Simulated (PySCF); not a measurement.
Work out the structure from these simulated measurements.

Formula: C3H3NO.

- NMR, other nuclei: isotropic shieldings of nuclei other than C and H, by class: -36 (1 N), -364 (1 O) ppm [GIAO B97-2/pcSseg-2]
- 1H NMR: chemical shifts (computed TMS as zero) by class: 2.44 (3 H) ppm [GIAO B97-2/pcSseg-2]
- 13C NMR: chemical shifts (computed TMS as zero) by class: 183.3 (1 C), 118.9 (1 C), 35.2 (1 C) ppm [GIAO B97-2/pcSseg-2]
- Rotational structure: rotational constants A, B, C: 10.259, 4.205, 3.038 GHz [PBE0-D3(BJ)/def2-TZVP]
- Dipole: 3.54 D [B97-2/pcSseg-2]

The electronic properties come from PySCF, for the isolated species, density fitting. Levels stand in brackets. Geometry: PBE0-D3(BJ)/def2-TZVP; no solvent, vibrations or thermal averaging. NMR classes are plain means over equivalent atoms (diastereotopic ones count apart unless rotation or inversion swaps them), as if these changed places fast.

Task: What is the compound? Reason from the data.

Result: Numbering: `[CH3:1][C:2](=[O:3])[C:4]#[N:5]`. Its formula, C3H3NO, gives 3 degrees of unsaturation: 0 rings and 3 π bonds in the structure found. 3 carbons fall into 3 classes; from least to most shielded: acyl cyanide carbonyl carbon [C2] (183.3 ppm), nitrile carbon [C4] (118.9 ppm), methyl carbon next to a carbonyl [C1] (35.2 ppm). All hydrogens form one class (2.44 ppm): methyl hydrogen. The other shieldings belong to: -36 ppm, nitrile nitrogen [N5]; -364 ppm, ketone oxygen [O3]. By its constants the optimised geometry is an asymmetric top. Structure: acetyl cyanide, `N#CC(=O)C`. Computed isomers that give other values at the same levels: `c1cnoc1` (13C chemical shifts (computed TMS as zero) by class: 164.3 (1 C), 154.8 (1 C), 108.1 (1 C) ppm); `C=CN=C=O` (13C chemical shifts (computed TMS as zero) by class: 135.4 (1 C), 132.1 (1 C), 120.1 (1 C) ppm); `c1cocn1` (13C chemical shifts (computed TMS as zero) by class: 157.2 (1 C), 144.7 (1 C), 135.1 (1 C) ppm). The assignments are read from this structure; whether some other isomer fits the data as well wasn't checked.

Wall time of the runs with 8 atoms in the input: B97-2/pcSseg-2 NMR shielding (4 runs), 8.2 to 26 s each; PBE0-D3(BJ)/def2-TZVP geometry optimisation, 2 min. They ran on one thread of various AMD EPYC and Arm Neoverse processors. This isn't a like-for-like benchmark. The hosts were shared, so the times are rough.
